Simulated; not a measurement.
System: CdAs₂ (I4₁22, No. 98; cell taken from a computed entry). Method: HSE06 (PAW).

Input file:

Input:
```yaml
crystal:
  lattice:
    - [-3.9758760229, 3.9758760229, 2.3322687874]
    - [3.9758760229, -3.9758760229, 2.3322687874]
    - [3.9758760229, 3.9758760229, -2.3322687874]
  atoms:
    - { symbol: Cd, position: [0.75, 0.25, 0.5] }
    - { symbol: Cd, position: [0.0, 0.0, 0.0] }
    - { symbol: As, position: [0.375, 0.566359084, 0.691359084] }
    - { symbol: As, position: [0.316359084, 0.125, 0.691359084] }
    - { symbol: As, position: [0.875, 0.683640916, 0.308640916] }
    - { symbol: As, position: [0.433640916, 0.625, 0.308640916] }
basis:
  ecutwfc: 460
  ecutrho_ratio: 4
  xc_grid: 2
kpoints:
  mp_grid: { grid: [6, 6, 6] }
hamiltonian:
  xc: hse06
  dispersion: none
  pseudopotentials: { kind: paw }
scf:
  occupations: { method: fermi_dirac, width: 0.01 }
  convergence: { dr2_threshold: 0.0000000006 }
output:
  forces: true
  stress: true
  eigenvalues: true
```

The run printed, among other lines:

```
WARN output.stress: scf.exx.energy_threshold = 1e-6 eV is looser than the 6e-8 eV advised for a stress under a hybrid functional (1e-8 eV for each atom of the …
Crystal: 6 atoms, lattice volume = 147.470 Å³
Basis set: ecut = 460 eV, 3285 PW (Γ), exchange–correlation on 90×90×90 points (8 copies of the dense FFT grid, shifted against one another)
Bands: 60, of which v1, the nominal top of the filled ones, is band 50 counted from 1 (49 counted from 0)
Symmetry: 8 space group operations
Space group: I4122 (ITA 98), of the structure as read, at distance tolerance 5.3e-5 Å
k-points: 30 of 216 (time reversal used)
SCF iter   1: F=—  HF=-35933.898123 eV  |F-HF|=—  |Δ(HF+E_count)|=         —  Δρ=1.28e-3  dr2=2.18e-3
SCF iter   2: F=—  HF=-35933.898305 eV  |F-HF|=—  |Δ(HF+E_count)|=   1.82e-4  Δρ=5.31e-4  dr2=2.95e-4
  ...
Crystal: 6 atoms, lattice volume = 147.470 Å³
Initial density: handed on by an earlier stage of this run
Crystal: 6 atoms, lattice volume = 147.470 Å³
Crystal: 6 atoms, lattice volume = 147.470 Å³
SCF iter   1: F=—  HF=-35946.056625 eV  |F-HF|=—  |Δ(HF+E_count)|=         —  Δρ=1.58e-6  dr2=1.45e-9
SCF iter   2: F=-35946.056625 eV  HF=-35946.056625 eV  |F-HF|=7.28e-11  |Δ(HF+E_count)|=  9.31e-10  Δρ=6.45e-7  dr2=2.52e-10
SCF 4 converged in 2 iterations: F = -35946.056625 eV  dr2 = 2.52e-10
Free energy (F): -35946.056625 eV
Internal energy: -35946.056625 eV  (E = F + TS)
E sigma→0 (E₀):  -35946.056625 eV
Fermi energy:    9.388831 eV
--- Stress (GPa, compression-positive) ---
        1.006999       0.000000       0.000000
        0.000000       1.006999       0.000000
        0.000000       0.000000       1.637499
  P = ⅓ Tr σ = 1.2172 GPa (12.172 kbar)
```

The PAW data were made under PBE.

Note: cell and atoms aren't relaxed at this level (pressure 1.2 GPa). Note: this cell isn't known to be the ambient phase, and symmetry holds it in the calculation.

Computing time: roughly 16 core-minutes.

The program is a code for electronic structure.
